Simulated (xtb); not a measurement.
xtb input:

```bash
xtb mol.xyz --gfn 2 --ohess tight --chrg 0 --uhf 0
```
mol.xyz:
```
6

C     -0.14376962     0.31248384     0.00778154
O     -0.17349723    -1.07971014    -0.01023968
H     -1.21745697     0.60345537     0.01680685
H      0.76969462    -1.38518111     0.01645434
H      0.34213294     0.73145347     0.90970120
H      0.31535691     0.73072063    -0.91227560
```

Which total energy does the run end on?

-8.22612 Eh (GFN2-xTB).
